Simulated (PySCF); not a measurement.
Energies: ωB97X-D3(BJ)/def2-TZVP (PySCF, density fitting, integration grid level 2) on PBE0-D3(BJ)/def2-SVP structures. Enthalpies at 298.15 K use unscaled PBE0-D3(BJ)/def2-SVP harmonic frequencies.

Question: Rank by proton affinities (298 K, kJ/mol) at the best site tried, lowest first.
A. `CCl` (CH3Cl)
B. methylenimine, `C=N` (CH3N)
C. propionic acid, `CCC(=O)O` (C3H6O2)
D. ethylene carbonate, `O=C1OCCO1` (C3H4O3)
E. 2-pentyne, `CC#CCC` (C5H8)
F. `c1cn[nH]n1` (C2H3N3)

Answer: A (655), E (791), C (815), D (826), F (838), B (880).

Sites or products: propionic acid: `CCC(O)=[OH+]`; 2-pentyne: `CC=[C+]CC`, site undecided; ethylene carbonate: `[OH+]=C1OCCO1`; methylenimine: `C=[NH2+]`; methyl chloride: `C[ClH+]`; `c1cn[nH]n1` (C2H3N3): `c1c[nH+][nH]n1`.

Others at the same level:
```jsonl
{"molecule": "acetic acid, CC(=O)O (C2H4O2)", "proton affinities (298 K, kJ/mol) at the best site tried": "801"}
{"molecule": "ethanamine, CCN (C2H7N)", "proton affinities (298 K, kJ/mol) at the best site tried": "923"}
```

Notes. methyl chloride: the best site listed is a halogen, a weak base; protonation of a C–C, C–H or other σ bond isn't listed and may be favoured.

Timing: 8 timed runs behind this (inputs of 5 to 13 atoms) took 19 s to 15 min of wall time each (median 4.2 min), on one thread of various Arm Neoverse and Intel Xeon processors. The hosts were shared, so the times are rough.
